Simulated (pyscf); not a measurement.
## Addition across a multiple bond or ene-type step: H₂C=CH–CH₃ (SMILES C=CC) + NH₃ (SMILES N) -> H₃C–CH(CH₃)–NH₂ (SMILES CC(C)N)

Gas phase, singlet surface, charge 0. Bonds broken: N10–H11. Bonds formed: C2–N10, C3–H11. Single points on ωB97X-D3(BJ)/def2-SVP structures (PySCF, gas phase).

Transition state (Å):

```xyz
13

C     -1.8546     0.6460     0.1273
C     -0.3370     0.7455     0.0727
C      0.3825    -0.2950    -0.6978
H     -2.1591    -0.3923     0.3397
H     -2.3110     1.3132     0.8782
H     -2.2629     0.9125    -0.8585
H     -0.0168     1.7915    -0.0797
H     -0.2856    -0.9622    -1.2643
H      1.1916     0.0919    -1.3356
N      0.2075     0.4226     1.5751
H      0.6739    -0.4512     1.0737
H     -0.4887     0.2353     2.3058
H      0.9037     1.0893     1.9218
```

One imaginary mode, 866i cm⁻¹; descent along it reached the two sides named.

| bond | change | reactant side (Å) | saddle | product side |
|---|---|---|---|---|
| N10–H11 | breaks | 1.020 | 1.110 | 2.7 |
| C2–N10 | forms | 3.3 | 1.630 | 1.463 |
| C3–H11 | forms | 3.3 | 1.802 | 1.102 |

Electronic energies relative to the separated reactants (eV):

```
level                   barrier  reaction energy  reverse barrier
----------------------  -------  ---------------  ---------------
ωB97X-D3(BJ)/def2-TZVP     2.35            -0.88             3.23
PBE/def2-TZVP              2.13            -0.72             2.85
r²SCAN/def2-TZVP           2.23            -0.80             3.04
B3LYP-D3(BJ)/def2-TZVP     2.38            -0.69             3.07
PBE0-D3(BJ)/def2-TZVP      2.16            -0.91             3.07
M06-2X/def2-TZVP           2.35            -0.83             3.18
ωB97M-D3(BJ)/def2-TZVP     2.34            -0.78             3.12
HF/def2-TZVP               3.10            -0.56             3.66
```

With ωB97M-D3(BJ)/def2-TZVP energies and thermal terms (ideal gas, 1 atm, RRHO with modes under 100 cm⁻¹ raised to 100, one conformer; R ln 2 is added to the entropy of the amine but not to that of the saddle, though the saddle is chiral, so ΔG‡ is slightly too high), in eV:

| T (K) | ΔH‡ | ΔG‡ | ΔH | ΔG |
|---|---|---|---|---|
| 298 | 2.29 | 2.77 | -0.66 | -0.18 |
| 600 | 2.30 | 3.25 | -0.66 | +0.30 |
| 900 | 2.32 | 3.72 | -0.63 | +0.77 |
| 1200 | 2.36 | 4.19 | -0.58 | +1.23 |

This is the saddle that the search found; another between the same sides may lie lower.
